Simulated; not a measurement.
Ideal-gas functions of H3O2Si, SMILES `[O][SiH2]O` radical at 800 K and 1 bar, from a frequency run at PBE0-D4/def2-TZVP.

Molar mass 63.11 g/mol, point group C1 (symmetry number 1), electronic degeneracy 2, moments of inertia 18.673, 68.734, 80.374 u Å². Harmonic wavenumbers (cm⁻¹, unscaled): 227, 320, 440, 662, 783, 828, 876, 901, 975, 2162, 2254, 3921.

Use S(trans) = R[1.5 ln M + 2.5 ln T − 1.1517]; rotational temperatures θ = 24.2544 K / I; S(rot) = R[ln(√π/σ · √(T³/θAθBθC)) + 1.5]; for each mode x = 1.438777 ν̃/T, S = R[x/(eˣ − 1) − ln(1 − e⁻ˣ)] and H = RT x/(eˣ − 1); 1 cm⁻¹ = 0.0119627 kJ/mol; R = 8.31446 J/(mol·K).

Task: By hand: the entropy, in J/(mol·K).

Result: Translation 181.1. Rotation: θ = 1.2989, 0.3529, 0.3018 K, giving 108.8. Vibration, mode by mode: 15.82, 13.02, 10.47, 7.34, 6.12, 5.73, 5.34, 5.16, 4.63, 0.85, 0.74, 0.06, in all 75.3. Electronic 5.8. Sum 371.0 J/(mol·K).

Task: By hand: H − E and G − E in kJ/mol, counted from the electronic energy.

Result: Zero-point energy ½ × 14349 × 0.0119627 = 85.8; thermal vibration 32.9; translation, rotation and pV give 4 RT = 26.6. H − E = 145.3 kJ/mol, and G − E = 145.3 − 800 × 371.0/1000 = -151.5 kJ/mol.

Vibration gives 20 % of the entropy. The sum counts one conformer and one mirror image; others add a mixing term.

Wall times of runs on this molecule (6 atoms): PBE0-D4/def2-TZVP relaxation, 52 s; PBE0-D4/def2-TZVP vibrational analysis, 73 s. They ran on 2 threads (processor not recorded). The program was a development build.
